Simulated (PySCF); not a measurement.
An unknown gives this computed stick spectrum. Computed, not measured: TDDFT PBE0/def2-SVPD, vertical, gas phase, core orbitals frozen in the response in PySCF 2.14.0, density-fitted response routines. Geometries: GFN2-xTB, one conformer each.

| state | E (eV) | f |
| --- | --- | --- |
| S1 | 7.02 | 0.0011 |
| S2 | 7.11 | 0.023 |
| S3 | 7.44 | 0.0003 |
| S4 | 7.64 | 0.013 |
| S5 | 7.81 | 0.0009 |
| S6 | 7.92 | 0.0018 |
| S7 | 8.15 | 0.023 |
| S8 | 8.18 | 0.026 |

Question: Which structure fits?
A. `NCCC1CC1`
B. `CC(C)C(Cl)Cl`
C. `ClC1=CC=CC=C1`

Answer: B. Its S1, at 7.02 eV, is the highest among the candidates; the nearest of the others has S1 at 6.26 eV. S1 is HOMO→LUMO (57%), HOMO-1→LUMO (38%). Löwdin shares by element: HOMO chlorine 84%, carbon 6% or more; LUMO chlorine 65%, carbon 24% or more. At the same level the other candidates give, for their lowest levels:
- `Clc1ccccc1`: 5.34 eV (f 0.004); 5.97 eV (f 0.095); 6.46 eV (f 0.000); 6.83 eV (f 0.318); 6.93 eV (f 0.586); T1 4.05 eV; HOMO -7.23, LUMO -0.60 eV
- `NCCC1CC1`: 6.26 eV (f 0.011); 7.04 eV (f 0.005); 7.13 eV (f 0.005); 7.41 eV (f 0.029); 7.76 eV (f 0.004); T1 5.96 eV; HOMO -6.80, LUMO 0.87 eV

The values belong to the conformer `[CH3:1][CH:2]([CH3:3])[CH:4]([Cl:5])[Cl:6]`: C1–C2–C4–Cl5 -66°.
Triplets come from the Tamm–Dancoff approximation.

Cost: 3 timed runs behind this (TDDFT PBE0/def2-SVPD; inputs of 12 to 17 atoms) took 20 to 28 s of wall time each, on one thread of Arm Neoverse V2 (where recorded). Some hosts were shared, so the times are rough.
